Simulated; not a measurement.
SiSe2 (Ibam, No. 72), treated with G0W0@HSE06 (unnamed code hard PAW, contour deformation).

The cell has the measured lattice parameters. Conventional cell: a = 5.9980 Å, b = 9.6690 Å, c = 5.8510 Å, α = 90.00°, β = 90.00°, γ = 90.00°.

The quasiparticle gap at Γ at a fixed k mesh 2×2×2:

```json
[
 {"response cutoff": "105 eV, 762 empty bands", "value (eV)": "4.928"},
 {"response cutoff": "140 eV, 1172 empty bands", "value (eV)": "5.004"},
 {"response cutoff": "175 eV, 1639 empty bands", "value (eV)": "5.044"},
 {"response cutoff": "210 eV, 2154 empty bands", "value (eV)": "5.068"}
]
```

**Question.** Taking the value to converge with the response cutoff E as E^(−3/2), extrapolate from the last two rows.

**Answer.** With y = y∞ + c/w and weights w = 2315 and 3043 for the last two rows, y∞ = (w2 y2 − w1 y1)/(w2 − w1) = (3043 × 5.068 − 2315 × 5.044)/728 = 5.144 eV, which lies 0.076 beyond the last row. Successive pairs of rows give 5.145, 5.145, 5.144. The limit also hangs on the law assumed, so its last digits aren't firm.

The other settings are not extrapolated, so this is the limit in one setting alone.

At the last cutoff the smallest gap on this mesh is 3.81 eV, with an edge away from Γ.

Spin–orbit coupling is not included.

Note: GW on a hybrid start was not checked against another program.
